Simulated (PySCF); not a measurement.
Identify the unknown among the candidates.

All candidates are C4H9NO.

| technique | computed result |
| --- | --- |
| Polarisability | 61.5 au [wB97X-D/def2-SVPD] |
| XPS | C1s 290.9, C1s 291.8, C1s 292.1, C1s 293.3, N1s 405.7, O1s 536.7 eV [ΔSCF SCAN, pcX-2 on the ionised atom, pcseg-1 elsewhere, spin-free X2C] |
| UV, first state | lowest singlet excitation: 5.82 eV (213 nm, f = 0.002) [TDDFT wB97X-D/def2-SVPD] |
| Triplet | lowest triplet excitation (Tamm–Dancoff): 5.18 eV [TDA wB97X-D/def2-SVPD] |
| Rotational structure | rotational constants A, B, C: 6.476, 2.376, 1.991 GHz [GFN2-xTB] |
| Dipole | 4.34 D [wB97X-D/def2-SVPD] |

The electronic properties come from PySCF, for the isolated species, density fitting. Levels stand in brackets. One conformer (not necessarily the lowest) at the GFN2-xTB geometry, without solvent, vibrations or thermal averaging.

Question: Which candidate is it?
A. `[H]/N=C(\C)COC`
B. `CCN(C)C=O`
C. `C/N=C/COC`
D. `CCNC(C)=O`

Answer: B. It is `CCN(C)C=O`. Numbering: `[CH3:1][CH2:2][N:3]([CH3:4])[CH:5]=[O:6]`. Its formula, C4H9NO, gives 1 degree of unsaturation: 0 rings and 1 π bond in the structure found. The core levels belong to: C1s 290.9 eV, methyl carbon [C1]; C1s 291.8 eV, N-methyl carbon [C4]; C1s 292.1 eV, sp3 carbon bound to nitrogen [C2]; C1s 293.3 eV, amide carbonyl carbon [C5]; N1s 405.7 eV, amide nitrogen [N3]; O1s 536.7 eV, amide oxygen [O6]. The optimised geometry has point group C1 and is an asymmetric top.

The others, at the same levels:
- `C/N=C/COC` fails: its computed lowest singlet excitation is 5.06 eV (245 nm, f = 0.001) (against 5.82 eV), lowest triplet excitation (Tamm–Dancoff) is 4.32 eV (against 5.18 eV) and static isotropic polarisability is 63.8 au (against 61.5 au).
- `CCNC(C)=O` fails: its computed core binding energies are C1s 290.8, C1s 290.9, C1s 291.7, C1s 293.4, N1s 405.6, O1s 536.7 eV, rotational constant A is 7.520 GHz (against 6.476 GHz) and smallest rotational constant is 1.814 GHz (against 1.991 GHz).
- `[H]/N=C(\C)COC` fails: its computed lowest singlet excitation is 5.24 eV (237 nm, f = 0.002) (against 5.82 eV), lowest triplet excitation (Tamm–Dancoff) is 4.54 eV (against 5.18 eV) and rotational constant A is 5.668 GHz (against 6.476 GHz).

Each candidate is one conformer, not necessarily the lowest. Dipoles, sizes and rotational constants follow the conformer. The torsions of the flexible species, by atom-mapped SMILES:
- `[CH3:1][CH2:2][N:3]([CH3:4])[CH:5]=[O:6]`: C1–C2–N3–C4 -79°, C2–N3–C5–O6 -178°
- `[CH3:1]/[N:2]=[CH:3]/[CH2:4][O:5][CH3:6]`: N2–C3–C4–O5 -147°, C3–C4–O5–C6 71°
- `[CH3:1][CH2:2][NH:3][C:4]([CH3:5])=[O:6]`: C1–C2–N3–C4 -113°, C2–N3–C4–C5 177°
- `[H]/[N:6]=[C:4](/[CH2:3][O:2][CH3:1])[CH3:5]`: C1–O2–C3–C4 73°, O2–C3–C4–C5 55°

Run times: 6 timed runs behind this (inputs of 15 atoms) took 20 to 84 s of wall time each (median 34 s), on one thread of AMD EPYC 9R14 (where recorded). Some hosts were shared, so the times are rough.
